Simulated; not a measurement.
Input file:

```yaml
crystal:
  periodic: [false, false, false]
  atoms:
    - {symbol: Co, position_ang: [0.000000, 0.000000, 0.000000]}
    - {symbol: Si, position_ang: [0.000000, 0.000000, 1.948800]}
basis:
  gaussian: {orbitals: def2-SVP}
total_charge: 1
magnetization: {spin_polarized: false, initial_magnetization: 2}
correlation: {method: fic_mrcisd_q, electrons: outside_noble_gas, active_space: {window: {electrons: 12, orbitals: 10}, shells: [{species: Co, l: s, shell: 4}, {species: Co, l: d, shell: 3}, {species: Si, l: s, shell: 3}, {species: Si, l: p, shell: 3}]}}
```

```sh
$ dft run in.yaml --threads 1 --pin off --events-out ev --progress --plain --max-ram 2393MiB
```

Log:

```
822 factors; integrals over basis functions are off by at most 2.0e-7 eV
mean field evaluation 1: about -45367.1278 eV, gradient 1.7e2 eV
mean field evaluation 2: about -45367.1792 eV, gradient 1.7e2 eV
mean field evaluation 4: about -45400.4459 eV, gradient 1.0e2 eV
mean field evaluation 8: about -45429.5016 eV, gradient 1.4e0 eV
mean field evaluation 16: about -45429.5278 eV, gradient 3.4e-1 eV
mean field evaluation 32: about -45408.5521 eV, gradient 7.2e1 eV
mean field evaluation 64: about -45428.3260 eV, gradient 1.2e1 eV
mean field evaluation 96: about -45429.6997 eV, gradient 3.8e-3 eV
mean field evaluation 128: about -45432.1236 eV, gradient 5.6e-5 eV
mean field evaluation 160: about -45432.3648 eV, gradient 3.0e-1 eV
mean field evaluation 192: about -45432.6515 eV, gradient 2.2e-1 eV
mean field evaluation 224: about -45432.6403 eV, gradient 2.2e-1 eV
mean field evaluation 256: about -45430.6847 eV, gradient 1.1e0 eV
mean field evaluation 288: about -45432.3657 eV, gradient 3.0e-3 eV
mean field evaluation 320: about -45432.4929 eV, gradient 1.4e0 eV
mean field evaluation 352: about -45426.8036 eV, gradient 2.8e1 eV
mean field evaluation 384: about -45428.8374 eV, gradient 2.7e0 eV
mean field evaluation 416: about -45429.5319 eV, gradient 3.9e-1 eV
mean field evaluation 448: about -45429.5957 eV, gradient 2.4e0 eV
mean field -45432.65974876 eV, -1669.6194504041 hartree, gradient 1.6e-6 eV, S^2 2.000000; 25 other end points of the search recorded, 0 dependent functions left out
reference -45432.65974876 eV, -1669.6194504041 hartree; 21, 19 occupied and 28, 30 virtual orbitals, 822 factors
state -45436.48102688 eV, -1669.7598797847 hartree
contracted CI cycle   1: correlation 0.00000000 eV, 0.0000000000 hartree, residual 2.79e1 eV
contracted CI cycle   2: correlation -5.18814821 eV, -0.1906609300 hartree, residual 4.24e0 eV
contracted CI cycle   3: correlation -5.40312463 eV, -0.1985611677 hartree, residual 1.25e0 eV
contracted CI cycle   4: correlation -5.42357534 eV, -0.1993127177 hartree, residual 3.97e-1 eV
contracted CI cycle   5: correlation -5.42519061 eV, -0.1993720776 hartree, residual 1.16e-1 eV
contracted CI cycle   6: correlation -5.42535811 eV, -0.1993782333 hartree, residual 4.58e-2 eV
contracted CI cycle   7: correlation -5.42538040 eV, -0.1993790522 hartree, residual 1.16e-2 eV
contracted CI cycle   8: correlation -5.42538213 eV, -0.1993791158 hartree, residual 3.67e-3 eV
contracted CI cycle   9: correlation -5.42538230 eV, -0.1993791222 hartree, residual 1.07e-3 eV
state -45436.48102688 eV, -1669.7598797847 hartree; corrected -45442.32658972 eV, -1669.9747002568 hartree
Total energy: -45442.32658972 eV, -1669.9747002568 hartree
Checks for a lower state left out: starts, orbital_swaps
```

Ran on 1 thread of Arm Neoverse V2, shared host: 25 s wall, 0.81 GiB peak host memory.
